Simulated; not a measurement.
Born–Oppenheimer molecular dynamics of HOSSi (4 atoms, charge -1, multiplicity 1). It starts at the highest image of a converged band. Of that band: Neighbouring images differ by up to 1.8 eV, so the band resolves the path poorly. A vibrational analysis at the climbing image gives one clearly imaginary mode, 1592i cm⁻¹: a first-order saddle point.

Method: RKS r2SCAN-D4/STO-3G.

```json
{"ensemble": "NVE (velocity Verlet)", "time step": "0.5 fs", "steps asked": "200", "starting velocities drawn for": "300 K", "seed": "11278"}
```

Frames 1 fs apart, positions in Å, forces in eV/Å.

Velocities at 5.0 fs (Å/ps):

```
O -3.16 -4.64 0.98
Si 0.43 0.36 -2.24
S 1.28 2.55 1.06
H -2.58 -17.47 12.97
```

```xyz
4
Properties=species:S:1:pos:R:3:forces:R:3 time_fs=5.0 energy_less_start_eV=0.003 T=291
O 1.138 0.964 0.941 0.07 0.00 0.07
Si 0.482 0.337 -0.400 0.07 0.70 -0.29
S -0.565 -1.479 0.105 -0.65 -0.04 -0.07
H -1.129 0.130 -0.605 0.51 -0.67 0.29
4
Properties=species:S:1:pos:R:3:forces:R:3 time_fs=6.0 energy_less_start_eV=-0.018 T=372
O 1.135 0.959 0.942 0.07 -0.01 0.09
Si 0.483 0.338 -0.402 0.36 0.94 -0.35
S -0.564 -1.477 0.106 -0.83 -0.04 -0.09
H -1.129 0.109 -0.591 0.41 -0.89 0.35
4
Properties=species:S:1:pos:R:3:forces:R:3 time_fs=7.0 energy_less_start_eV=-0.058 T=526
O 1.131 0.954 0.943 0.05 -0.04 0.10
Si 0.483 0.338 -0.404 0.78 1.24 -0.42
S -0.563 -1.474 0.107 -1.05 -0.01 -0.10
H -1.126 0.080 -0.573 0.23 -1.18 0.42
4
Properties=species:S:1:pos:R:3:forces:R:3 time_fs=8.0 energy_less_start_eV=-0.128 T=798
O 1.128 0.950 0.944 0.01 -0.10 0.09
Si 0.484 0.340 -0.407 1.32 1.62 -0.50
S -0.563 -1.472 0.108 -1.32 0.02 -0.12
H -1.120 0.039 -0.551 -0.01 -1.55 0.53
4
Properties=species:S:1:pos:R:3:forces:R:3 time_fs=9.0 energy_less_start_eV=-0.249 T=1268
O 1.125 0.945 0.946 -0.06 -0.17 0.05
Si 0.485 0.342 -0.410 1.99 2.09 -0.58
S -0.562 -1.469 0.109 -1.61 0.06 -0.13
H -1.115 -0.017 -0.524 -0.32 -1.98 0.65
4
Properties=species:S:1:pos:R:3:forces:R:3 time_fs=10.0 energy_less_start_eV=-0.449 T=2043
O 1.122 0.940 0.947 -0.15 -0.26 -0.04
Si 0.487 0.344 -0.413 2.72 2.60 -0.61
S -0.563 -1.467 0.110 -1.86 0.02 -0.11
H -1.112 -0.091 -0.491 -0.71 -2.36 0.76
4
Properties=species:S:1:pos:R:3:forces:R:3 time_fs=11.0 energy_less_start_eV=-0.741 T=3164
O 1.119 0.935 0.948 -0.24 -0.34 -0.18
Si 0.490 0.347 -0.416 3.35 3.04 -0.56
S -0.563 -1.464 0.110 -1.88 -0.36 0.05
H -1.116 -0.188 -0.451 -1.23 -2.34 0.68
4
Properties=species:S:1:pos:R:3:forces:R:3 time_fs=12.0 energy_less_start_eV=-1.051 T=4347
O 1.116 0.930 0.949 -0.27 -0.38 -0.34
Si 0.494 0.352 -0.419 3.62 3.25 -0.41
S -0.565 -1.462 0.111 -1.29 -1.57 0.59
H -1.133 -0.307 -0.404 -2.05 -1.30 0.15
4
Properties=species:S:1:pos:R:3:forces:R:3 time_fs=13.0 energy_less_start_eV=-1.192 T=4889
O 1.112 0.924 0.950 -0.23 -0.36 -0.42
Si 0.500 0.357 -0.423 3.42 3.15 -0.26
S -0.567 -1.460 0.113 0.36 -3.99 1.73
H -1.169 -0.437 -0.357 -3.54 1.20 -1.04
4
Properties=species:S:1:pos:R:3:forces:R:3 time_fs=14.0 energy_less_start_eV=-1.193 T=4932
O 1.109 0.919 0.951 -0.14 -0.30 -0.38
Si 0.506 0.364 -0.426 2.87 2.83 -0.23
S -0.568 -1.459 0.114 2.61 -6.22 2.88
H -1.240 -0.555 -0.319 -5.33 3.68 -2.27
4
Properties=species:S:1:pos:R:3:forces:R:3 time_fs=15.0 energy_less_start_eV=-1.547 T=6288
O 1.105 0.913 0.951 -0.03 -0.21 -0.22
Si 0.513 0.372 -0.430 2.21 2.43 -0.33
S -0.569 -1.460 0.117 2.91 -5.36 2.61
H -1.360 -0.641 -0.302 -5.08 3.14 -2.05
4
Properties=species:S:1:pos:R:3:forces:R:3 time_fs=16.0 energy_less_start_eV=-2.103 T=8392
O 1.101 0.907 0.951 0.08 -0.11 0.00
Si 0.522 0.380 -0.434 1.59 2.05 -0.52
S -0.569 -1.463 0.120 0.39 -2.46 1.17
H -1.527 -0.697 -0.305 -2.07 0.53 -0.65
```

Of the whole run (100 fs, mean temperature of the second half 5091 K): The conserved energy stayed within 2.8 meV per atom of its start (net change -0.024 meV per atom), so the integration is sound. The system heated up, since it started high on the potential surface and ran downhill. A run of 0.1 ps of so small a system gives no equilibrium averages. The orbitals stay closed-shell, which can raise the energy where a bond breaks towards radicals; this wasn't checked here. Limits of this set-up: minimal basis, an anion without diffuse functions, the dipole of an ion depends on the origin.

Run time: 7.3 min on 1 thread of Intel(R) Xeon(R) Processor @ 2.50GHz (Skylake/Cascade Lake), with other jobs on the host, peak memory 0.18 GiB.
